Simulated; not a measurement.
**AlH4LiSi: an energy map over bond length Si3–H5 and bond length Si3–H6**

Aim: map the energy of AlH4LiSi, SMILES [Li][AlH][SiH3] over two coordinates, and find its wells, ridges and stiffness.

Program: an electronic-structure code. Level of theory: RKS PBE0-D4/def2-TZVP. These are calculated values, not measurements.

### 1 The system as given

SMILES `[Li][AlH][SiH3]`, 7 atoms, charge 0, spin multiplicity 1.

Atoms are counted from 1 here; the program's logs count them from 0.

Bond lengths: Al2–Si3 2.498 Å, Al2–H4 1.630 Å, Si3–H5 1.519 Å, Si3–H6 1.519 Å, Si3–H7 1.515 Å. Angles: Si3–Al2–H4 109.5°, Al2–Si3–H5 110.5°, Al2–Si3–H6 110.0°, Al2–Si3–H7 120.0°, H5–Si3–H6 104.0°, H5–Si3–H7 105.6°, H6–Si3–H7 105.5°.

As a file:

```
Li   -3.0856   -1.6244   -0.1723
Al   -0.4579   -1.3477   -0.0188
Si    0.5739    0.9269    0.0226
H     0.7139   -2.4781    0.0671
H     0.1280    1.7351   -1.1834
H     0.0472    1.7154    1.2094
H     2.0806    1.0730    0.0753
```

This geometry comes from a loose relaxation at PBE in a small basis, which is not shown.

### 2 Relaxing the molecule

The input, input.yaml:

```yaml
crystal:
  periodic: [false, false, false]
  atoms:
    - { symbol: Li, position_ang: [-3.085635, -1.62444, -0.172293] }
    - { symbol: Al, position_ang: [-0.45788, -1.347718, -0.018772] }
    - { symbol: Si, position_ang: [0.573892, 0.926863, 0.022628] }
    - { symbol: H, position_ang: [0.713868, -2.478081, 0.067102] }
    - { symbol: H, position_ang: [0.127975, 1.735063, -1.183436] }
    - { symbol: H, position_ang: [0.047196, 1.715362, 1.20944] }
    - { symbol: H, position_ang: [2.080585, 1.072951, 0.075331] }
basis:
  gaussian: { orbitals: def2-TZVP }
hamiltonian:
  xc: pbe0
  dispersion: d4
output:
  forces: true
relax:
  f_tol: 0.003
  max_steps: 120
```

Run with:

```console
dft run input.yaml --threads 1 --pin off --max-ram 2560MiB --backend cpu --events-out ev --progress --plain --runs-dir out
```

Standard output:

```text
Warning: RAYON_NUM_THREADS=1 ignored (pool sized by the plan → 1); use --threads N
The last accepted step is kept in <dir> (removed where the run ends without a failure and the disk answers)
Engine: dft, aarch64-unknown-linux-gnu
Functional definition: PBE0
  parameter a = 0.25
  parameter kappa = 0.804
  parameter beta = 0.06672455060314922
  exchange = (1 - a)*pbe_x(kappa = kappa, mu = beta*pi^2/3) + a*exact_x
  correlation = pbe_c(beta = beta)
852 factors; their error is unknown
mean field evaluation 1: about -14735.3650 eV, gradient 1.5e1 eV
mean field evaluation 2: about -14736.0810 eV, gradient 1.1e1 eV
mean field evaluation 4: about -14736.5861 eV, gradient 3.1e-1 eV
mean field evaluation 8: about -14736.6322 eV, gradient 8.3e-3 eV
mean field -14736.63224709 eV, -541.5612462326 hartree, gradient 5.0e-5 eV, S^2 0.000000; 0 other end points of the search recorded, 0 dependent functions left out
the calculation of the forces begins
reference -14736.63229217 eV, -541.5612478891 hartree; 17, 17 occupied and 95, 95 virtual orbitals, 852 factors
relax step   1: F+E_penalty+E_count = -14736.73269092 eV  Δ(F+E_penalty+E_count) = +0.000e0 eV  max|allowed force component| = 3.072e-1 eV/Å  Δτ_max = 0.0000 Å  (23 SCF iters, accepted)
these checks for a lower state are left out or cut short: starts, cluster_reference, orbital_swaps, neighbouring_geometries, increment
852 factors; their error is unknown
mean field evaluation 16: about -14736.6427 eV, gradient 7.6e-2 eV
mean field -14736.64265614 eV, -541.5616287582 hartree, gradient 4.5e-5 eV, S^2 0.000000; 0 other end points of the search recorded, 0 dependent functions left out
the calculation of the forces begins
reference -14736.64270113 eV, -541.5616304114 hartree; 17, 17 occupied and 95, 95 virtual orbitals, 852 factors
relax step   2: F+E_penalty+E_count = -14736.74321166 eV  Δ(F+E_penalty+E_count) = -1.052e-2 eV  max|allowed force component| = 1.179e-1 eV/Å  Δτ_max = 0.0253 Å  (24 SCF iters, accepted)
these checks for a lower state are left out or cut short: starts, cluster_reference, orbital_swaps, neighbouring_geometries, increment
852 factors; their error is unknown
mean field -14736.64340054 eV, -541.5616561141 hartree, gradient 4.3e-5 eV, S^2 0.000000; 0 other end points of the search recorded, 0 dependent functions left out
the calculation of the forces begins
reference -14736.64344541 eV, -541.5616577630 hartree; 17, 17 occupied and 95, 95 virtual orbitals, 852 factors
relax step   3: F+E_penalty+E_count = -14736.74392272 eV  Δ(F+E_penalty+E_count) = -7.111e-4 eV  max|allowed force component| = 1.397e-2 eV/Å  Δτ_max = 0.0082 Å  (25 SCF iters, accepted)
[... from here on, the SCF cycles and remarks between the steps are left out ...]
relax step   4: F+E_penalty+E_count = -14736.74396825 eV  Δ(F+E_penalty+E_count) = -4.553e-5 eV  max|allowed force component| = 1.094e-2 eV/Å  Δτ_max = 0.0102 Å  (22 SCF iters, accepted)
relax step   5: F+E_penalty+E_count = -14736.74402894 eV  Δ(F+E_penalty+E_count) = -6.069e-5 eV  max|allowed force component| = 4.626e-3 eV/Å  Δτ_max = 0.0098 Å  (22 SCF iters, accepted)
relax step   6: F+E_penalty+E_count = -14736.74403384 eV  Δ(F+E_penalty+E_count) = -4.897e-6 eV  max|allowed force component| = 4.418e-3 eV/Å  Δτ_max = 0.0047 Å  (22 SCF iters, accepted)
relax step   7: F+E_penalty+E_count = -14736.74404048 eV  Δ(F+E_penalty+E_count) = -6.640e-6 eV  max|allowed force component| = 5.881e-4 eV/Å  Δτ_max = 0.0030 Å  (21 SCF iters, accepted)
relax step   8: F+E_penalty+E_count = -14736.74404350 eV  Δ(F+E_penalty+E_count) = -3.025e-6 eV  max|allowed force component| = 1.552e-3 eV/Å  Δτ_max = 0.0035 Å  (21 SCF iters, accepted)
relax step   9: F+E_penalty+E_count = -14736.74405407 eV  Δ(F+E_penalty+E_count) = -1.057e-5 eV  max|allowed force component| = 6.931e-3 eV/Å  Δτ_max = 0.0140 Å  (24 SCF iters, accepted)
relax step  10: F+E_penalty+E_count = -14736.74364185 eV  Δ(F+E_penalty+E_count) = +4.122e-4 eV  max|allowed force component| = 8.098e-2 eV/Å  Δτ_max = 0.1267 Å  (26 SCF iters, rejected (line search))
relax step  11: F+E_penalty+E_count = -14736.74408705 eV  Δ(F+E_penalty+E_count) = -3.297e-5 eV  max|allowed force component| = 2.806e-2 eV/Å  Δτ_max = 0.0629 Å  (24 SCF iters, accepted)
relax step  12: F+E_penalty+E_count = -14736.74412906 eV  Δ(F+E_penalty+E_count) = -4.201e-5 eV  max|allowed force component| = 2.211e-2 eV/Å  Δτ_max = 0.0049 Å  (21 SCF iters, accepted)
relax step  13: F+E_penalty+E_count = -14736.74422597 eV  Δ(F+E_penalty+E_count) = -9.691e-5 eV  max|allowed force component| = 2.992e-2 eV/Å  Δτ_max = 0.0300 Å  (25 SCF iters, accepted)
relax step  14: F+E_penalty+E_count = -14736.74428511 eV  Δ(F+E_penalty+E_count) = -5.914e-5 eV  max|allowed force component| = 4.282e-2 eV/Å  Δτ_max = 0.0437 Å  (24 SCF iters, accepted)
relax step  15: F+E_penalty+E_count = -14736.74436799 eV  Δ(F+E_penalty+E_count) = -8.288e-5 eV  max|allowed force component| = 4.789e-2 eV/Å  Δτ_max = 0.0243 Å  (25 SCF iters, accepted)
relax step  16: F+E_penalty+E_count = -14736.74455028 eV  Δ(F+E_penalty+E_count) = -1.823e-4 eV  max|allowed force component| = 3.614e-2 eV/Å  Δτ_max = 0.0172 Å  (25 SCF iters, accepted)
relax step  17: F+E_penalty+E_count = -14736.74498475 eV  Δ(F+E_penalty+E_count) = -4.345e-4 eV  max|allowed force component| = 4.456e-2 eV/Å  Δτ_max = 0.0947 Å  (26 SCF iters, accepted)
relax step  18: F+E_penalty+E_count = -14736.74514913 eV  Δ(F+E_penalty+E_count) = -1.644e-4 eV  max|allowed force component| = 5.835e-2 eV/Å  Δτ_max = 0.0542 Å  (24 SCF iters, accepted)
relax step  19: F+E_penalty+E_count = -14736.74536994 eV  Δ(F+E_penalty+E_count) = -2.208e-4 eV  max|allowed force component| = 4.930e-2 eV/Å  Δτ_max = 0.0170 Å  (24 SCF iters, accepted)
relax step  20: F+E_penalty+E_count = -14736.74578723 eV  Δ(F+E_penalty+E_count) = -4.173e-4 eV  max|allowed force component| = 2.622e-2 eV/Å  Δτ_max = 0.0563 Å  (24 SCF iters, accepted)
relax step  21: F+E_penalty+E_count = -14736.74599403 eV  Δ(F+E_penalty+E_count) = -2.068e-4 eV  max|allowed force component| = 4.102e-2 eV/Å  Δτ_max = 0.0718 Å  (24 SCF iters, accepted)
relax step  22: F+E_penalty+E_count = -14736.74602341 eV  Δ(F+E_penalty+E_count) = -2.939e-5 eV  max|allowed force component| = 5.174e-2 eV/Å  Δτ_max = 0.0540 Å  (24 SCF iters, accepted)
relax step  23: F+E_penalty+E_count = -14736.74626134 eV  Δ(F+E_penalty+E_count) = -2.379e-4 eV  max|allowed force component| = 2.780e-2 eV/Å  Δτ_max = 0.0192 Å  (25 SCF iters, accepted)
relax step  24: F+E_penalty+E_count = -14736.74635121 eV  Δ(F+E_penalty+E_count) = -8.988e-5 eV  max|allowed force component| = 1.832e-2 eV/Å  Δτ_max = 0.0099 Å  (22 SCF iters, accepted)
relax step  25: F+E_penalty+E_count = -14736.74650758 eV  Δ(F+E_penalty+E_count) = -1.564e-4 eV  max|allowed force component| = 7.381e-3 eV/Å  Δτ_max = 0.0382 Å  (24 SCF iters, accepted)
relax step  26: F+E_penalty+E_count = -14736.74652621 eV  Δ(F+E_penalty+E_count) = -1.863e-5 eV  max|allowed force component| = 5.136e-2 eV/Å  Δτ_max = 0.0923 Å  (26 SCF iters, accepted)
relax step  27: F+E_penalty+E_count = -14736.74668037 eV  Δ(F+E_penalty+E_count) = -1.542e-4 eV  max|allowed force component| = 2.054e-2 eV/Å  Δτ_max = 0.0118 Å  (24 SCF iters, accepted)
relax step  28: F+E_penalty+E_count = -14736.74672202 eV  Δ(F+E_penalty+E_count) = -4.165e-5 eV  max|allowed force component| = 1.125e-2 eV/Å  Δτ_max = 0.0147 Å  (25 SCF iters, accepted)
relax step  29: F+E_penalty+E_count = -14736.74677826 eV  Δ(F+E_penalty+E_count) = -5.624e-5 eV  max|allowed force component| = 8.843e-3 eV/Å  Δτ_max = 0.0445 Å  (24 SCF iters, accepted)
relax step  30: F+E_penalty+E_count = -14736.74672779 eV  Δ(F+E_penalty+E_count) = +5.047e-5 eV  max|allowed force component| = 3.475e-2 eV/Å  Δτ_max = 0.0609 Å  (24 SCF iters, rejected (line search))
relax step  31: F+E_penalty+E_count = -14736.74681557 eV  Δ(F+E_penalty+E_count) = -3.730e-5 eV  max|allowed force component| = 9.736e-3 eV/Å  Δτ_max = 0.0297 Å  (25 SCF iters, accepted)
relax step  32: F+E_penalty+E_count = -14736.74682231 eV  Δ(F+E_penalty+E_count) = -6.744e-6 eV  max|allowed force component| = 1.287e-2 eV/Å  Δτ_max = 0.0267 Å  (25 SCF iters, accepted)
relax step  33: F+E_penalty+E_count = -14736.74683467 eV  Δ(F+E_penalty+E_count) = -1.236e-5 eV  max|allowed force component| = 7.839e-3 eV/Å  Δτ_max = 0.0024 Å  (19 SCF iters, accepted)
relax step  34: F+E_penalty+E_count = -14736.74684430 eV  Δ(F+E_penalty+E_count) = -9.630e-6 eV  max|allowed force component| = 5.855e-3 eV/Å  Δτ_max = 0.0086 Å  (22 SCF iters, accepted)
relax step  35: F+E_penalty+E_count = -14736.74685546 eV  Δ(F+E_penalty+E_count) = -1.116e-5 eV  max|allowed force component| = 1.722e-3 eV/Å  Δτ_max = 0.0186 Å  (25 SCF iters, accepted)
relax step  36: F+E_penalty+E_count = -14736.74686511 eV  Δ(F+E_penalty+E_count) = -9.655e-6 eV  max|allowed force component| = 5.517e-3 eV/Å  Δτ_max = 0.0252 Å  (25 SCF iters, accepted)
relax step  37: F+E_penalty+E_count = -14736.74686868 eV  Δ(F+E_penalty+E_count) = -3.566e-6 eV  max|allowed force component| = 7.833e-3 eV/Å  Δτ_max = 0.0155 Å  (25 SCF iters, accepted)
relax step  38: F+E_penalty+E_count = -14736.74687183 eV  Δ(F+E_penalty+E_count) = -3.150e-6 eV  max|allowed force component| = 6.693e-3 eV/Å  Δτ_max = 0.0058 Å  (21 SCF iters, accepted)
relax step  39: F+E_penalty+E_count = -14736.74687698 eV  Δ(F+E_penalty+E_count) = -5.147e-6 eV  max|allowed force component| = 3.895e-3 eV/Å  Δτ_max = 0.0146 Å  (25 SCF iters, accepted)
relax step  40: F+E_penalty+E_count = -14736.74687973 eV  Δ(F+E_penalty+E_count) = -2.747e-6 eV  max|allowed force component| = 3.427e-3 eV/Å  Δτ_max = 0.0202 Å  (25 SCF iters, accepted)
relax step  41: F+E_penalty+E_count = -14736.74687989 eV  Δ(F+E_penalty+E_count) = -1.689e-7 eV  max|allowed force component| = 4.252e-3 eV/Å  Δτ_max = 0.0093 Å  (22 SCF iters, accepted)
relax step  42: F+E_penalty+E_count = -14736.74688074 eV  Δ(F+E_penalty+E_count) = -8.492e-7 eV  max|allowed force component| = 3.743e-3 eV/Å  Δτ_max = 0.0010 Å  (18 SCF iters, accepted)
these checks for a lower state are left out or cut short: starts, cluster_reference, orbital_swaps, neighbouring_geometries, increment
852 factors; their error is unknown
mean field -14736.64661522 eV, -541.5617742517 hartree, gradient 4.9e-5 eV, S^2 0.000000; 0 other end points of the search recorded, 0 dependent functions left out
the calculation of the forces begins
reference -14736.64666028 eV, -541.5617759074 hartree; 17, 17 occupied and 95, 95 virtual orbitals, 852 factors
relax step  43: F+E_penalty+E_count = -14736.74688169 eV  Δ(F+E_penalty+E_count) = -9.478e-7 eV  max|allowed force component| = 2.029e-3 eV/Å  Δτ_max = 0.0014 Å  (18 SCF iters, accepted)
852 factors; their error is unknown
mean field -14736.64661522 eV, -541.5617742517 hartree, gradient 4.9e-5 eV, S^2 0.000000; 1 other end points of the search recorded, 0 dependent functions left out
the calculation of the forces begins
reference -14736.64666028 eV, -541.5617759074 hartree; 17, 17 occupied and 95, 95 virtual orbitals, 852 factors
Total energy: -14736.74692675 eV, -541.5654606321 hartree
Atom 0 at    -2.903572    -1.921494    -0.927652 Å, force    -0.000061     0.000018     0.000016 eV/Å
Atom 1 at    -0.557363    -1.271313     0.072453 Å, force     0.000336    -0.000478     0.000035 eV/Å
Atom 2 at     0.541456     0.960904     0.002788 Å, force     0.001555     0.000793     0.000534 eV/Å
Atom 3 at     0.476083    -2.230279     0.863947 Å, force    -0.000270     0.000416    -0.000141 eV/Å
Atom 4 at    -0.234522     2.025701    -0.708264 Å, force     0.000601    -0.000401     0.000577 eV/Å
Atom 5 at     0.800950     1.510678     1.372597 Å, force    -0.000293    -0.000507    -0.002029 eV/Å
Atom 6 at     1.876969     0.925803    -0.675869 Å, force    -0.001868     0.000160     0.001008 eV/Å
Dipole moment:    -1.389417    -0.592567    -0.535951 e Å
```

Run time: 2.4 min. Hardware: 1 thread of Arm Neoverse V1, shared host; peak memory 0.19 GiB.

Along the way: (not every step is listed)

```
step  energy from step 1 (eV)  largest force component (eV/Å)
   1                   0.0000                          0.3072
   2                  -0.0105                          0.1179
   3                  -0.0112                          0.0140
   4                  -0.0113                          0.0109
   5                  -0.0113                          0.0046
   6                  -0.0113                          0.0044
   7                  -0.0113                          0.0006
   8                  -0.0114                          0.0016
   9                  -0.0114                          0.0069
  11                  -0.0114                          0.0281
  13                  -0.0115                          0.0299
  15                  -0.0117                          0.0479
  17                  -0.0123                          0.0446
  19                  -0.0127                          0.0493
  21                  -0.0133                          0.0410
  23                  -0.0136                          0.0278
  25                  -0.0138                          0.0074
  27                  -0.0140                          0.0205
  29                  -0.0141                          0.0088
  31                  -0.0141                          0.0097
  33                  -0.0141                          0.0078
  35                  -0.0142                          0.0017
  37                  -0.0142                          0.0078
  38                  -0.0142                          0.0067
  39                  -0.0142                          0.0039
  40                  -0.0142                          0.0034
  41                  -0.0142                          0.0043
  42                  -0.0142                          0.0037
  43                  -0.0142                          0.0020
```

Distances of close pairs at the start and the end, largest changes first:

```
   bond  before (Å)  after (Å)  change (Å)
 Si3–H5       1.519      1.497      -0.022
 Si3–H6       1.519      1.499      -0.020
 Si3–H7       1.515      1.498      -0.016
 Al2–H4       1.630      1.617      -0.014
Al2–Si3       2.498      2.489      -0.009
```

### 3 Setting up the map

The axes are (1) bond length Si3–H5: 13 values from 1.228 to 2.246 Å; (2) bond length Si3–H6: 13 values from 1.229 to 2.248 Å.

Nothing else is relaxed (all other coordinates rigid). Energies count from the relaxed molecule at the same level.

Of the runs on the grid, 3 are shown in the steps below; the others differ only in the two coordinates.

(Continued in part 2 of 2.)
